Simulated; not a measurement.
`C/C=C\OC` → `OCC1CC1`  (isomerisation)

Calculated with an electronic-structure code (gas phase, PBE0-D4/def2-TZVP geometries, no zero-point term in ΔE). CCSD(T)/CBS is the MP2 limit (def2-TZVPP, def2-QZVPP) plus CCSD(T) − MP2 in def2-TZVPP, frozen cores. DFT in def2-TZVPP. B3LYP here is the variant with VWN-RPA as its local correlation; programs differ in this. Each species was taken in one conformer, which may not be the lowest.

`C/C=C\OC`:

```xyz
13

C     1.802   -0.424    1.043
C     1.297    0.454   -0.050
C     0.060    0.441   -0.532
O    -0.895   -0.410   -0.084
C    -2.195   -0.135   -0.547
H     2.606   -1.076    0.688
H     1.007   -1.055    1.442
H     2.215    0.168    1.866
H     1.983    1.159   -0.506
H    -0.247    1.110   -1.334
H    -2.843   -0.924   -0.166
H    -2.237   -0.138   -1.642
H    -2.555    0.832   -0.178
```

`OCC1CC1`:

Cartesian coordinates in Å:
```
O -2.197 -0.585 0.379
C -1.085 -0.593 -0.492
C 0.220 -0.460 0.232
C 1.396 0.140 -0.470
C 0.703 0.910 0.611
H -2.107 0.179 0.955
H -1.134 -1.544 -1.028
H -1.164 0.210 -1.241
H 0.427 -1.257 0.939
H 2.378 -0.267 -0.262
H 1.256 0.471 -1.492
H 0.100 1.760 0.309
H 1.209 1.035 1.560
```

Is it downhill or uphill in electronic energy at CCSD(T)/CBS, and by how much? (An estimate is asked.)

The calculation gave: Downhill: ΔE = -5.4 kJ/mol.

What do these levels give: ωB97M-V, PBE, PBE0, B3LYP, HF/def2-TZVPP, MP2/def2-TZVPP, CCSD/def2-TZVPP, CCSD(T)/def2-TZVPP, HF/def2-QZVPP, SCS-MP2/def2-QZVPP, MP2/CBS(def2), CCSD/CBS(def2)? (Estimate.)

The calculation gave: ωB97M-V -7.3, PBE -0.4, PBE0 -11.6, B3LYP 15.2, HF/def2-TZVPP 12.1, MP2/def2-TZVPP -17.4, CCSD/def2-TZVPP -6.1, CCSD(T)/def2-TZVPP -4.5, HF/def2-QZVPP 12.3, SCS-MP2/def2-QZVPP -8.1, MP2/CBS(def2) -18.3, CCSD/CBS(def2) -6.9 kJ/mol.

Largest T1 diagnostic among the species: 0.011.

From PBE to PBE0 (25 % exact exchange), in def2-TZVPP and without D4, ΔE moves by −11.2 kJ/mol. In def2-TZVPP, CCSD(T) changes the Hartree–Fock value by −16.6 kJ/mol (the triples alone add +1.5 kJ/mol) and MP2 changes it by −29.5 kJ/mol.

Wall-clock times of runs on species here (13 atoms): PBE0-D4/def2-TZVPP single point (2 runs), 0.9 to 2.9 s each; B97M-V/def2-TZVPP single point, 2.5 s; wB97M-V/def2-TZVPP single point (2 runs), 3.1 to 12 s each; MP2/def2-QZVPP single point (2 runs), 8 to 28 s each; PBE0-D4/def2-TZVP vibrational analysis, 59 s; CCSD(T)/def2-TZVPP single point (2 runs), 50 s to 3.4 min each. They ran on 4 threads of AMD EPYC 9R45 or Arm Neoverse V1. The hosts were shared with other jobs. The program was a development build.
